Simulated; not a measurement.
Ideal-gas functions of C4H3ClS (`Clc1cccs1`) at 500 K and 1 bar, from a frequency run at PBE0-D4/def2-TZVP.

Molar mass 118.59 g/mol, point group Cs (symmetry number 1), electronic degeneracy 1, moments of inertia 92.625, 269.71, 362.335 u Å². Harmonic wavenumbers (cm⁻¹, unscaled): 216, 260, 445, 482, 574, 669, 703, 764, 839, 873, 915, 1034, 1090, 1108, 1252, 1389, 1475, 1577, 3227, 3247, 3268.

Use S(trans) = R[1.5 ln M + 2.5 ln T − 1.1517]; rotational temperatures θ = 24.2544 K / I; S(rot) = R[ln(√π/σ · √(T³/θAθBθC)) + 1.5]; for each mode x = 1.438777 ν̃/T, S = R[x/(eˣ − 1) − ln(1 − e⁻ˣ)] and H = RT x/(eˣ − 1); 1 cm⁻¹ = 0.0119627 kJ/mol; R = 8.31446 J/(mol·K).

By hand: the entropy, in J/(mol·K).

Translation 179.2. Rotation: θ = 0.2619, 0.0899, 0.0669 K, giving 121.6. Vibration, mode by mode: 12.40, 10.92, 6.80, 6.23, 5.03, 4.04, 3.74, 3.26, 2.75, 2.55, 2.32, 1.77, 1.55, 1.49, 1.07, 0.78, 0.63, 0.50, 0.01, 0.01, 0.01, in all 67.8. Electronic 0.0. Sum 368.6 J/(mol·K).

By hand: H − E and G − E in kJ/mol, counted from the electronic energy.

Zero-point energy ½ × 25407 × 0.0119627 = 152.0; thermal vibration 21.0; translation, rotation and pV give 4 RT = 16.6. H − E = 189.6 kJ/mol, and G − E = 189.6 − 500 × 368.6/1000 = 5.3 kJ/mol.

Vibration gives 18 % of the entropy.

Wall-clock times of runs on this molecule (9 atoms): PBE0-D4/def2-TZVP relaxation, 12 s; PBE0-D4/def2-TZVP vibrational analysis, 99 s. They ran on one NVIDIA H100 GPU, with 2 threads (processor not recorded). Some GPUs were shared, and the program was a development build.
